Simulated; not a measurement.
Computed with an electronic-structure code on PBE0-D4/def2-TZVP structures; ΔE is electronic, products minus reactants. CCSD(T)/CBS adds triple-zeta CCSD(T) − MP2 to the extrapolated MP2 energy (def2 sets, frozen cores). This one scheme is used for every species. DFT in def2-TZVPP.

Reaction (formal exchange of groups at a C–C bond): `C#CCC#N` + `C#CC#N` → `N#CC#CC#N` + `C#CC`

Question: Is it downhill or uphill in electronic energy at CCSD(T)/CBS, and by how much? (Estimate.)

Answer: Computed: Downhill: ΔE = -6.0 kJ/mol.

Question: What do these levels give: PBE-D4, PBE-QIDH, r2SCAN, CCSD/def2-SVP, HF/def2-TZVPP, MP2/def2-TZVPP? (An estimate is asked.)

Answer: the program gave: PBE-D4 -34.1, PBE-QIDH -13.6, r2SCAN -32.1, CCSD/def2-SVP -6.4, HF/def2-TZVPP 10.3, MP2/def2-TZVPP -17.5 kJ/mol.

Largest T1 diagnostic among the species: 0.015.

From PBE to PBE0 (25 % exact exchange), in def2-TZVPP and without D4, ΔE moves by +13.2 kJ/mol. In def2-TZVPP, CCSD(T) changes the Hartree–Fock value by −17.9 kJ/mol (the triples alone add −6.2 kJ/mol) and MP2 changes it by −27.8 kJ/mol.

Wall-clock times of runs on species here (5 to 8 atoms): PBE-D4/def2-TZVPP single point (4 runs), 0.7 to 2.2 s each; PBE0-D4/def2-TZVP vibrational analysis (4 runs), 21 s to 1.9 min each. They ran on 2 to 4 threads of Arm Neoverse V1 (where recorded). Some hosts were shared with other jobs. The program was a development build.
